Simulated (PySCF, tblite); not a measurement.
Isomers of C5H6N (doublet state), one GFN2-xTB conformer each. Single-point energies are computed at B3LYP/pcH-1 (PySCF, gas phase, no added dispersion term), electronic only. GFN2-xTB treats the open shell by occupation alone, and not every SCF solution was tested for stability.

Question: Rank them by B3LYP/pcH-1 energy, lowest first (kcal/mol).
A. `[H]/[C:1]=[N:2]/[CH:3]=[CH:4]/[CH:5]=[CH2:6]` (doublet state) with C1–N2–C3–C4 -90°, C3–C4–C5–C6 180°
B. `[CH2:1]=[C:2]/[CH:3]=[CH:4]/[N:5]=[CH2:6]` (doublet state) with C3–C4–N5–C6 29°

Answer: B (0.0), A (0.6).

Neighbours under 5.0 kcal/mol apart (C=[C]/C=C/N=C and [H]/[C]=N/C=C/C=C) can change places with a better method, another conformer or zero-point energy. GFN2-xTB itself gives, in the same order: 0.0, 1.1. Both levels put the same isomer lowest.

Question: What happens when harmonic zero-point energies from GFN2-xTB frequencies are added?

Answer: 
```json
{"SMILES": "C=[C]/C=C/N=C", "ZPE (kcal/mol)": "56.0", "electronic (kcal/mol)": "0.0", "with ZPE (kcal/mol)": "0.0"}
{"SMILES": "[H]/[C]=N/C=C/C=C", "ZPE (kcal/mol)": "56.6", "electronic (kcal/mol)": "0.6", "with ZPE (kcal/mol)": "1.2"}
```

The zero-point energies span 0.6 kcal/mol. The order is unchanged.

Wall time of the runs with 12 atoms in the input: PySCF (2 runs), 31 to 48 s each. They ran on one thread of Arm Neoverse V2 or Intel Xeon Platinum 8259CL. The times give a sense of scale. The hosts were shared with other jobs.
